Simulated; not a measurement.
## CsS2: from a trial structure to a relaxed crystal

Theory: DFT PBE, scalar-relativistic, plane waves, PAW. Cutoff 420 eV, Γ-centred k mesh, Gaussian smearing, no spin polarisation in the final step.

The start puts CsS2 on the tetragonal zirconia structure type (P4_2/nmc, No. 137), with Cs in place of Zr, S in place of O, at a guessed volume.

```
CELL_PARAMETERS angstrom
5.06468 0.00000 0.00000
0.00000 5.06468 0.00000
0.00000 0.00000 7.29120
ATOMIC_POSITIONS crystal
Cs 0.00000 0.00000 0.00000
Cs 0.50000 0.50000 0.50000
S 0.00000 0.50000 0.20300
S 0.00000 0.50000 0.70300
S 0.50000 0.00000 0.29700
S 0.50000 0.00000 0.79700
```

Cell and atoms relax at zero pressure; the relaxation can't lower the symmetry of the start. After a coarse first stage the cell is made exact in the group found at 0.06 Å.

Formation energies are uncorrected and refer to the elements' standard structures at the same level.

(1) What does it relax into?

(2) What are its volume, energy, density and gap?

Results:

(1) It ends in I4/mmm (No. 139). Conventional cell: a = 6.913 Å, c = 4.540 Å. Around Cs lie 8 S at 3.64 Å; around S lie 2 S at 2.27 Å.

```
Cs S
1.0
    -3.45641    3.45641    2.27000
     3.45641   -3.45641    2.27000
     3.45641    3.45641   -2.27000
Cs S
1 2
Direct
  0.00000 0.00000 0.00000
  0.75000 0.25000 0.50000
  0.25000 0.75000 0.50000
```

(2) The volume per atom is 36.16 Å³ and the density is 3.02 g/cm³. The energy over the elements is -0.47 eV/atom and the gap on the 12×12×12 mesh is 0 eV (a metal).

The final run used a 12×12×12 mesh on its 3-atom cell and 0.10 eV smearing. For metals, differences of a few meV/atom aren't resolved. Symmetry constrained the relaxation, so the result can be a saddle point. The steps took of the order of 4 core-minutes in all.

Hardware used for the timed run behind this: 10 threads of Intel Xeon Platinum 8259CL (Skylake/Cascade Lake). The host was shared, and the program was a development build.
